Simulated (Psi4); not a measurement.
# CH3OSi (SMILES O=C[SiH2]): UTPSS/aug-cc-pVDZ

What is the vertical ionisation energy of CH3OSi at UTPSS/aug-cc-pVDZ? 

The calculation is run with Psi4 1.11.

1 further run of the same task is left out (set aside as unsound or not needed).

### 1 The structure to begin with

The species is CH3OSi (6 atoms), meant as a doublet with charge 0. SMILES: `O=C[SiH2]`. The coordinates come from a GFN2-xTB relaxation.

Bond lengths: O1–C2 1.230 Å, C2–Si3 1.846 Å, C2–H4 1.110 Å, Si3–H5 1.452 Å, Si3–H6 1.448 Å. Angles: O1–C2–Si3 124.1°, O1–C2–H4 119.3°, Si3–C2–H4 116.7°, C2–Si3–H5 118.9°, C2–Si3–H6 122.6°, H5–Si3–H6 118.6°.

### 2 Energy and forces at UTPSS/aug-cc-pVDZ

File ch3osi.py:

```python
import psi4

psi4.set_memory('1600 MB')
psi4.set_num_threads(1)
psi4.set_output_file('psi4.out', False)

geom = psi4.geometry("""
0 2
O
C 1 1.22987
Si 2 1.846065 1 124.06302
H 2 1.109664 1 119.28339 3 -179.94936
H 3 1.452069 2 118.85101 4 -0.02165
H 3 1.448008 5 118.5852 2 -179.86538
symmetry c1
""")

options = {'basis': 'aug-cc-pVDZ', 'reference': 'uks', 'puream': True, 'e_convergence': 1e-09, 'd_convergence': 1e-08, 'scf_type': 'pk', 'dft_radial_points': 99, 'dft_spherical_points': 590, 'maxiter': 200}
psi4.set_options(options)

e_tot, wfn = psi4.gradient("TPSS", molecule=geom, return_wfn=True)
psi4.oeprop(wfn, "MAYER_INDICES", "QUADRUPOLE", "MULLIKEN_CHARGES", title="TPSS")
print('gradient / Eh bohr^-1')
print(e_tot.np.round(6))
print(f'energy = {wfn.energy():.10f} Eh')
```

Launch:

```sh
$ python ch3osi.py
```

psi4.out:

```text
[...]
  Running in c1 symmetry.
[...]
  Nuclear repulsion =   89.590703919207044
[...]
  Multiplicity = 2
[...]
  Nalpha       = 16
  Nbeta        = 15
[...]
    Number of basis functions: 100
[...]
   @UKS iter   1:  -404.24598946832702   -1.52440e-01   7.85873e-03 ADIIS/DIIS
[...]
   @UKS iter  14:  -404.60438290991067   -2.00089e-11   8.70324e-09 DIIS
[...]
   @S^2 Observed:                7.584777750E-01
[...]
  @UKS Final Energy:  -404.60438290991067
   => Energetics <=
    Nuclear Repulsion Energy =             89.5907039192070442
    One-Electron Energy =                -735.1640740356394872
    Two-Electron Energy =                 276.9952260285464263
    DFT Exchange-Correlation Energy =     -36.0262388220246450
    Empirical Dispersion Energy =           0.0000000000000000
    VV10 Nonlocal Energy =                  0.0000000000000000
    Total Energy =                       -404.6043829099106688
[...]
  -Total Gradient:
     Atom            X                  Y                   Z
    ------   -----------------  -----------------  -----------------
       1       -0.000017861024     0.001374572101     0.014188362782
       2        0.000074193581    -0.005631110331    -0.000199104773
       3       -0.000063723584    -0.002129187875    -0.000843065427
       4       -0.000034388604    -0.005935808552    -0.005429773796
       5        0.000020397438    -0.000587494274    -0.014202867629
       6        0.000021387043     0.012905858124     0.006480942301
[...]
 Multipole Moments:
 ------------------------------------------------------------------------------------
     Multipole            Electronic (a.u.)      Nuclear  (a.u.)        Total (a.u.)
 ------------------------------------------------------------------------------------
 L = 1.  Multiply by 2.5417464519 to convert [e a0] to [Debye]
 Dipole X            :          0.0030222           -0.0034384           -0.0004162
 Dipole Y            :          0.5666360           -0.8973604           -0.3307245
 Dipole Z            :         -1.6339500            2.6669150            1.0329650
 Magnitude           :                                                    1.0846177
 L = 2.  Multiply by 1.3450342976 to convert [e a0^2] to [Debye ang]
 Quadrupole XX       :        -19.0605058            0.0000231          -19.0604827
 Quadrupole XY       :         -0.0137842            0.0136724           -0.0001118
[...]
  Mulliken Charges: (a.u.)
   Center  Symbol    Alpha    Beta     Spin     Total
       1     O     4.31709  4.12805  0.18904 -0.44513
       2     C     2.78796  2.79303 -0.00507  0.41901
       3    SI     7.50584  6.60755  0.89828 -0.11339
       4     H     0.60809  0.62537 -0.01729 -0.23346
       5     H     0.37945  0.42185 -0.04240  0.19870
       6     H     0.40159  0.42414 -0.02256  0.17427
   Total alpha = 16.00000, Total beta = 15.00000, Total charge = -0.00000
  Mayer Bond Indices:
[...]
```

On the terminal:

```text
gradient / Eh bohr^-1
[[-1.8000e-05  1.3750e-03  1.4188e-02]
 [ 7.4000e-05 -5.6310e-03 -1.9900e-04]
 [-6.4000e-05 -2.1290e-03 -8.4300e-04]
 [-3.4000e-05 -5.9360e-03 -5.4300e-03]
 [ 2.0000e-05 -5.8700e-04 -1.4203e-02]
 [ 2.1000e-05  1.2906e-02  6.4810e-03]]
energy = -404.6043829099 Eh
```

Wall time 62 s (1 thread of Intel Xeon 6975P-C (Granite Rapids), shared host); peak memory 0.83 GiB.

### 3 The singlet cation: a single-point energy at TPSS/aug-cc-pVDZ

File job.dat:

```
memory 1.6 GB

molecule system {
  1 1
  O     -0.405500    -1.673820     0.915670
  C     -0.242670    -0.939410    -0.057320
  Si     0.219510     0.844060     0.059210
  H     -0.377500    -1.353030    -1.078150
  H      0.382310     1.607150    -1.165410
  H      0.423850     1.515060     1.325990
  symmetry c1
  no_reorient
  no_com
}

set globals {
  basis aug-cc-pVDZ
  puream true
  e_convergence 1e-09
  d_convergence 1e-08
  scf_type pk
  dft_radial_points 99
  dft_spherical_points 590
}

result, w = energy('tpss', return_wfn=True)
oeprop(w, 'DIPOLE', 'MULLIKEN_CHARGES', 'WIBERG_LOWDIN_INDICES', title='TPSS')
print_variables()
```

Launch:

```sh
$ psi4 job.dat job.out -n 1
```

job.out:

```text
[...]
  Running in c1 symmetry.
[...]
  Nuclear repulsion =   89.590700312487598
[...]
  Multiplicity = 1
[...]
  Nalpha       = 15
  Nbeta        = 15
[...]
    Number of basis functions: 100
[...]
   @RKS iter   1:  -404.16061857474995   -6.70697e-02   5.10301e-03 DIIS/ADIIS
[...]
   @RKS iter  12:  -404.29319458344781   -3.18323e-12   2.35112e-09 DIIS
[...]
    Orbital Energies [Eh]
    ---------------------
    Doubly Occupied:
       1A    -66.031391     2A    -19.166324     3A    -10.324239
       4A     -5.449802     5A     -3.833756     6A     -3.820826
       7A     -3.820126     8A     -1.219478     9A     -0.843637
      10A     -0.737109    11A     -0.653197    12A     -0.621196
      13A     -0.599019    14A     -0.595513    15A     -0.449875
[...]
  @RKS Final Energy:  -404.29319458344781
   => Energetics <=
    Nuclear Repulsion Energy =             89.5907003124875985
    One-Electron Energy =                -727.0228275341171411
    Two-Electron Energy =                 268.8814732130762195
    DFT Exchange-Correlation Energy =     -35.7425405748944485
    Empirical Dispersion Energy =           0.0000000000000000
    VV10 Nonlocal Energy =                  0.0000000000000000
    Total Energy =                       -404.2931945834478142
[...]
 Multipole Moments:
 ------------------------------------------------------------------------------------
     Multipole            Electronic (a.u.)      Nuclear  (a.u.)        Total (a.u.)
 ------------------------------------------------------------------------------------
 L = 1.  Multiply by 2.5417464519 to convert [e a0] to [Debye]
 Dipole X            :          2.6040735           -2.2643076            0.3397659
 Dipole Y            :         11.6417827          -10.2819998            1.3597829
 Dipole Z            :        -13.4560115           13.0255231           -0.4304884
 Magnitude           :                                                    1.4662096
[...]
  Mulliken Charges: (a.u.)
   Center  Symbol    Alpha    Beta     Spin     Total
       1     O     4.14551  4.14551  0.00000 -0.29101
       2     C     2.77761  2.77761  0.00000  0.44479
       3    SI     6.72682  6.72682  0.00000  0.54635
       4     H     0.57699  0.57699  0.00000 -0.15398
       5     H     0.38291  0.38291  0.00000  0.23419
       6     H     0.39017  0.39017  0.00000  0.21966
   Total alpha = 15.00000, Total beta = 15.00000, Total charge =  1.00000
  Wiberg Bond Indices using Orthogonal Lowdin Orbitals:
[...]
```

Run time: 31 s. Hardware: 1 thread of Intel Xeon 6975P-C (Granite Rapids), shared host; peak memory 0.85 GiB.

### 4 Results

At UTPSS/aug-cc-pVDZ:

```
                                          quantity          value
                      doublet CH3OSi: total energy  -404.60438 Eh
                     doublet CH3OSi: dipole moment         2.76 D
doublet CH3OSi: HOMO energy (highest over α and β)       -5.42 eV
 doublet CH3OSi: LUMO energy (lowest over α and β)       -4.00 eV
                              doublet CH3OSi: ⟨S²⟩          0.758
          doublet CH3OSi: largest force on an atom     0.743 eV/Å
                      singlet cation: total energy  -404.29319 Eh
                       singlet cation: HOMO energy      -12.24 eV
                       singlet cation: LUMO energy      -11.44 eV
                     singlet cation: HOMO–LUMO gap        0.80 eV
vertical ionisation energy (to the singlet cation)       8.468 eV
```

The vertical ionisation energy comes to 8.47 eV (817 kJ/mol). The largest force (doublet CH3OSi) is 0.74 eV/Å: the shape isn't a stationary point for this species at this level. Only the singlet of the ionised species was computed; a triplet could lie lower. Mulliken charges (doublet CH3OSi) run from -0.45 on O1 to +0.42 on C2; in a basis this large or diffuse they mean little.
